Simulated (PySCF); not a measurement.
Isomers of C3H5NO. The calculation used PBE0-D3(BJ)/def2-SVP geometry optimisation, gas phase (PySCF 2.14.0). One conformer each; no zero-point energy, no entropy. No frequencies were run at this level. Point groups hold within 0.08 Å.

Task: Rank from lowest to highest electronic energy at this level (kJ/mol).
A. `[CH3:1][O:2][C@@H:3]1[CH:4]=[N:5]1` with C1–O2–C3–C4 143°
B. `[CH3:1]/[N:2]=[CH:3]/[CH:4]=[O:5]` with N2–C3–C4–O5 180°
C. `[CH3:1][CH2:2][N:3]=[C:4]=[O:5]` with C1–C2–N3–C4 -7° (ethylisocyanate)
D. `[CH3:1]/[CH:2]=[N:3]\[CH:4]=[O:5]` with C2–N3–C4–O5 -73°
E. `[CH3:1][O:2][CH2:3][C:4]#[N:5]` with C1–O2–C3–C4 -67° (methoxyacetonitrile)
F. `[CH3:1]/[CH:2]=[N:3]/[CH:4]=[O:5]` with C2–N3–C4–O5 54°
G. `[CH3:1][O:2][C:3]1=[N:4][CH2:5]1` with C1–O2–C3–N4 1°
H. `[H]/[N:1]=[CH:2]\[CH2:3][CH:4]=[O:5]` with N1–C2–C3–C4 -123°, C2–C3–C4–O5 129°

Result: C (0.0), F (78.5), D (83.0), H (123.0), B (125.8), E (143.2), G (241.8), A (268.0).

As drawn, the lowest has a C=O bond and cumulated double bonds, which the highest lacks; the highest has a three-membered ring, which the lowest lacks. Neighbours about 10 kJ/mol apart or less (C/C=N/C=O and C/C=N\C=O; [H]/N=C\CC=O and C/N=C/C=O) can change places with a better method, another conformer or zero-point energy. C/C=N/C=O and C/C=N\C=O are stereoisomers, 4.5 kJ/mol apart in the conformers taken.

| SMILES | E (Eh) | E rel (kJ/mol) | dipole (D) | point group | A, B, C (MHz) |
| --- | --- | --- | --- | --- | --- |
| CCN=C=O | -246.84764 | 0.0 | 3.14 | near Cs | 15864, 2842, 2486 |
| C/C=N/C=O | -246.81774 | 78.5 | 3.15 | C1 | 22417, 2714, 2528 |
| C/C=N\C=O | -246.81603 | 83.0 | 3.56 | C1 | 11266, 3734, 3059 |
| [H]/N=C\CC=O | -246.80079 | 123.0 | 2.01 | C1 | 17819, 2534, 2470 |
| C/N=C/C=O | -246.79974 | 125.8 | 2.97 | Cs | 35741, 2335, 2222 |
| COCC#N | -246.79309 | 143.2 | 3.07 | C1 | 12154, 3401, 2870 |
| COC1=NC1 | -246.75555 | 241.8 | 2.01 | near Cs | 17671, 3746, 3223 |
| CO[C@@H]1C=N1 | -246.74557 | 268.0 | 1.22 | C1 | 17387, 3720, 3404 |

Time and hardware: 8 timed runs behind this (PBE0-D3(BJ)/def2-SVP geometry optimisation; inputs of 10 atoms) needed 15 to 32 s of wall time each (median 22 s), on one thread of various Arm Neoverse and Intel Xeon processors (where recorded). Some hosts were shared, so the times are rough.
